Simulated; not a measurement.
Band gap (eV) of 21 crystals, most of them layered and some built of chains (trigonal Se and Te, the I4/mcm thallium compounds) or molecules (AsSe), computed with LDA (plane waves, PAW) and with PBEsol (PAW). The set holds measured phases with no doubt noted on the run or the magnetic state but for the caveats below. 50 more of the class have both values but aren't in it, for one of these reasons: built or high-temperature cells, doubts on the run or the magnetic state, unlike cells, values of zero, database compounds that came out metallic. Solids without a value at one level (not run, failed, or a magnetic order lost), or held back for tests, aren't counted.

All rows, in order of the shift (worked out from unrounded values):

```json
[
 {"solid": "litharge SnO", "LDA": "0.13", "PBEsol": "0.03", "shift (eV)": "-0.10"},
 {"solid": "litharge PbO", "LDA": "1.16", "PBEsol": "1.14", "shift (eV)": "-0.03"},
 {"solid": "SnPS3 (Pc, No. 7)", "LDA": "1.68", "PBEsol": "1.69", "shift (eV)": "+0.01"},
 {"solid": "trigonal Te", "LDA": "0.10", "PBEsol": "0.12", "shift (eV)": "+0.02"},
 {"solid": "1T (CdI2-type) ZrSe2", "LDA": "0.16", "PBEsol": "0.18", "shift (eV)": "+0.03"},
 {"solid": "tetradymite Bi2Te3", "LDA": "0.21", "PBEsol": "0.24", "shift (eV)": "+0.03"},
 {"solid": "AsSe (P2₁/c, No. 14)", "LDA": "0.90", "PBEsol": "0.93", "shift (eV)": "+0.03"},
 {"solid": "TlGaTe2 (I4/mcm, No. 140)", "LDA": "0.22", "PBEsol": "0.26", "shift (eV)": "+0.03"},
 {"solid": "TlS (I4/mcm, No. 140)", "LDA": "0.11", "PBEsol": "0.15", "shift (eV)": "+0.04"},
 {"solid": "TlInSe2 (I4/mcm, No. 140)", "LDA": "0.45", "PBEsol": "0.50", "shift (eV)": "+0.04"},
 {"solid": "tetradymite Bi2Se3", "LDA": "0.09", "PBEsol": "0.14", "shift (eV)": "+0.04"},
 {"solid": "trigonal Se", "LDA": "0.92", "PBEsol": "0.97", "shift (eV)": "+0.05"},
 {"solid": "TlGaSe2 (C2/c, No. 15)", "LDA": "1.09", "PBEsol": "1.14", "shift (eV)": "+0.05"},
 {"solid": "Tl4HgI6 (P4/mnc, No. 128)", "LDA": "1.19", "PBEsol": "1.24", "shift (eV)": "+0.05"},
 {"solid": "SnClF (Pnma, No. 62)", "LDA": "3.14", "PBEsol": "3.20", "shift (eV)": "+0.06"},
 {"solid": "1T (CdI2-type) SnSe2", "LDA": "0.38", "PBEsol": "0.45", "shift (eV)": "+0.07"},
 {"solid": "1T (CdI2-type) PbI2", "LDA": "2.04", "PBEsol": "2.12", "shift (eV)": "+0.08"},
 {"solid": "hexagonal BN", "LDA": "4.04", "PBEsol": "4.13", "shift (eV)": "+0.09"},
 {"solid": "1T (CdI2-type) SnS2", "LDA": "1.18", "PBEsol": "1.28", "shift (eV)": "+0.10"},
 {"solid": "1T (CdI2-type) MgI2", "LDA": "3.33", "PBEsol": "3.43", "shift (eV)": "+0.11"},
 {"solid": "1T (CdI2-type) CdI2", "LDA": "2.16", "PBEsol": "2.27", "shift (eV)": "+0.11"}
]
```

The shift from LDA to PBEsol has a median of +0.04 eV, and eight in ten lie between +0.01 eV and +0.10 eV; PBEsol is the larger in 19 of 21.

The program's runs of these crystals have no spin polarisation.

Density-functional gaps are differences of (generalised) Kohn–Sham levels.

Levels without +SOC have no spin–orbit coupling; where heavier elements are present it shifts gaps, mostly down, and can invert bands. Cells: LDA and PBEsol at the same measured cell, with the atoms at their published positions in some crystals and relaxed with PBEsol in others. The program's density-functional and Hartree–Fock values are scalar-relativistic unless marked +SOC, with PAW data made under PBE.
